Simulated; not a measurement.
# SiH3O (doublet): from Hartree-Fock to the top rungs at distance O1–H3 along a hydrogen transfer = 1.255 Å, cc-pVDZ

One table from this session's results is given with a row withheld; the runs are named, their logs left out.

Method: cc-pVDZ, core rule «outside noble gas», up to 6 orbitals frozen; program: unnamed code, Gaussian basis.

Plan: UHF; CCSD(T) on ROHF; CCSD(T) on UHF; BCCD(T) on ROHF; CISD; CCSDT(Q) on ROHF; CCSDT(Q) on UHF; CASSCF and MRCISD+Q, 3 electrons in 3 orbitals; CASSCF and NEVPT2, 3 electrons in 3 orbitals.

8 further runs of the same task are left out: 1 for a mislabelled method, 7 that didn't finish.

### The system

The geometry derives from fragments relaxed apart (PBE0/def2-TZVP) and kept rigid, so it is no stationary point. A hydrogen atom is moved between rigid fragments.

5 atoms, charge 0, spin multiplicity 2.

Atoms are counted from 1 here; the program's logs count them from 0.

Bond lengths: O1–H2 0.960 Å, O1–H3 1.255 Å, Si4–H5 1.532 Å. Angles: H2–O1–H3 105.1°.

As a file:

```
O    -1.9383    0.0118    0.0000
H    -2.1876    0.9384    0.0000
H    -0.6833    0.0118    0.0000
Si    1.1517    0.0118    0.0000
H     1.5481   -1.4677    0.0000
```

Set-up of the first run:

Contents of in.yaml:

```yaml
crystal:
  periodic: [false, false, false]
  atoms:
    - {symbol: O, position_ang: [-1.938325, 0.011831, 0.000000]}
    - {symbol: H, position_ang: [-2.187634, 0.938406, 0.000000]}
    - {symbol: H, position_ang: [-0.683325, 0.011831, 0.000000]}
    - {symbol: Si, position_ang: [1.151675, 0.011831, 0.000000]}
    - {symbol: H, position_ang: [1.548110, -1.467683, 0.000000]}
basis:
  gaussian: {orbitals: cc-pVDZ}
magnetization: {spin_polarized: true, initial_magnetization: 1}
hamiltonian: {xc: hf}
output: {orbitals: {seedname: orbitals}}
```

Command:

```sh
dft run in.yaml --threads 1 --pin off --events-out ev --progress --plain --max-ram 2393MiB
```

Among the steps run: UHF; CCSD(T) on ROHF; CCSD(T) on UHF; BCCD(T) on ROHF; CISD; CCSDT(Q) on ROHF; CCSDT(Q) on UHF; CASSCF and MRCISD+Q, 3 electrons in 3 orbitals; CASSCF and NEVPT2, 3 electrons in 3 orbitals.

One table of the session follows, with a row left open; its other results are not shown here.

```
       method  from UCCSDT(Q) (kJ/mol)
          RHF                   +873.9
          UHF                        ?
         RMP2                   +104.4
         UMP2                   +118.0
         CISD                   +104.7
        RCCSD                    +25.1
        UCCSD                    +24.0
     RCCSD(T)                     +5.1
     UCCSD(T)                     +5.3
      BCCD(T)                     +5.1
       RCCSDT                     +2.4
       UCCSDT                     +2.3
    RCCSDT(Q)                     +0.1
    UCCSDT(Q)                        0
  CASSCF pair                   +793.0
  MRCISD pair                    +87.9
MRCISD+Q pair                    +13.3
```

Q: Estimate the row for UHF from the others.

**Answer.** from UCCSDT(Q) (kJ/mol): +845.5. In the column «from UCCSDT(Q) (kJ/mol)» it lies between CASSCF pair (+793.0) and RHF (+873.9).

Time and hardware: 9 timed runs behind this (inputs of 5 atoms) took 1.1 to 41 s of wall time each (median 4.4 s), on one thread of Intel Xeon 6975P-C. For example: BCCD(T)/cc-pVDZ, 4.9 s; CCSD(T)/cc-pVDZ (2 runs), 4.4 to 13 s each; CCSDT(Q)/cc-pVDZ (2 runs), 35 to 41 s each. Each time covers all that its run computed. The hosts were shared with other jobs. The program was a development build.
